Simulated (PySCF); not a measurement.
Can point charges reproduce the dipole moment of `Cc1ccoc1`?

Coordinates (GFN2-xTB, Å) and charges (e) from the PBE0/pcSseg-1 density (PySCF):

```json
{"atom": "C1", "x": "-1.748", "y": "-0.099", "z": "-0.032", "Mulliken": "-0.1043", "IAO": "-0.4248", "Hirshfeld": "-0.1147", "ESP-fitted": "-0.6419"}
{"atom": "C2", "x": "-0.271", "y": "0.072", "z": "0.006", "Mulliken": "-0.3704", "IAO": "-0.0470", "Hirshfeld": "-0.0297", "ESP-fitted": "+0.3260"}
{"atom": "C3", "x": "0.711", "y": "-0.949", "z": "-0.135", "Mulliken": "-0.1574", "IAO": "-0.2362", "Hirshfeld": "-0.0963", "ESP-fitted": "-0.4153"}
{"atom": "C4", "x": "1.917", "y": "-0.332", "z": "-0.036", "Mulliken": "+0.1769", "IAO": "+0.0040", "Hirshfeld": "+0.0023", "ESP-fitted": "-0.0523"}
{"atom": "O5", "x": "1.761", "y": "0.988", "z": "0.156", "Mulliken": "-0.3581", "IAO": "-0.2302", "Hirshfeld": "-0.0679", "ESP-fitted": "-0.1220"}
{"atom": "C6", "x": "0.435", "y": "1.224", "z": "0.180", "Mulliken": "+0.1899", "IAO": "-0.0203", "Hirshfeld": "-0.0084", "ESP-fitted": "-0.2209"}
{"atom": "H7", "x": "-2.242", "y": "0.862", "z": "0.088", "Mulliken": "+0.1136", "IAO": "+0.1495", "Hirshfeld": "+0.0475", "ESP-fitted": "+0.1669"}
{"atom": "H8", "x": "-2.057", "y": "-0.538", "z": "-0.979", "Mulliken": "+0.1296", "IAO": "+0.1532", "Hirshfeld": "+0.0463", "ESP-fitted": "+0.1855"}
{"atom": "H9", "x": "-2.074", "y": "-0.764", "z": "0.768", "Mulliken": "+0.1300", "IAO": "+0.1533", "Hirshfeld": "+0.0462", "ESP-fitted": "+0.1850"}
{"atom": "H10", "x": "0.530", "y": "-1.994", "z": "-0.287", "Mulliken": "+0.0607", "IAO": "+0.1621", "Hirshfeld": "+0.0548", "ESP-fitted": "+0.2196"}
{"atom": "H11", "x": "2.920", "y": "-0.707", "z": "-0.083", "Mulliken": "+0.1032", "IAO": "+0.1700", "Hirshfeld": "+0.0614", "ESP-fitted": "+0.1743"}
{"atom": "H12", "x": "0.120", "y": "2.238", "z": "0.328", "Mulliken": "+0.0864", "IAO": "+0.1663", "Hirshfeld": "+0.0585", "ESP-fitted": "+0.1951"}
```

**Question.** Compute μ = Σ q r for each scheme (1 e·Å = 4.803 D) and compare with the dipole of the full density.

**Answer.** The full density gives (-0.77, -0.53, -0.08) D, 0.94 D in size; dipole vectors point from the negative to the positive end.

```tsv
scheme	μx	μy	μz	size (D)	share of the full size (%)	angle to the full dipole (°)
Mulliken	-2.33	-0.57	-0.10	2.40	255	21
IAO	-0.89	-0.64	-0.10	1.10	116	1
Hirshfeld	-0.29	-0.09	-0.01	0.31	32	18
ESP-fitted	-0.78	-0.55	-0.08	0.96	102	0
```

**Question.** Which set comes closest?

**Answer.** Length of the difference vector: ESP-fitted 0.02 D, IAO 0.16 D, Hirshfeld 0.66 D, Mulliken 1.56 D. Closest: ESP-fitted. The schemes that divide the density aren't constrained to reproduce the dipole.

**Question.** What is left for the Hirshfeld atoms' own dipoles?

**Answer.** The Hirshfeld atoms' densities add up to the full density, so μ = Σ q r + Σ (atomic dipoles). The atomic dipoles sum to (-0.77, -0.53, -0.08) − (-0.29, -0.09, -0.01) = (-0.48, -0.44, -0.07) D, 0.66 D in size.

**Question.** With the origin at the mean of the coordinates, (0.000, 0.000, -0.002) Å, which are the largest single terms, by size, of the Mulliken dipole along the direction of the full one?

**Answer.** O5 +3.47, H9 +1.29, H8 +1.29, C4 -1.17, H11 -0.98 D; all 12 atoms together +2.24 D. The single terms depend on the origin, their sum doesn't.

**Question.** Give the size of the full dipole in other units.

**Answer.** 0.94 D = 0.371 au = 0.196 e·Å = 3.14 × 10⁻³⁰ C·m.

Geometry: GFN2-xTB; no solvent, vibrations or thermal averaging.

Timing: the PBE0/pcSseg-1 NMR shielding run behind this (12 atoms in its input) took 14 s of wall time on one thread (processor not recorded).
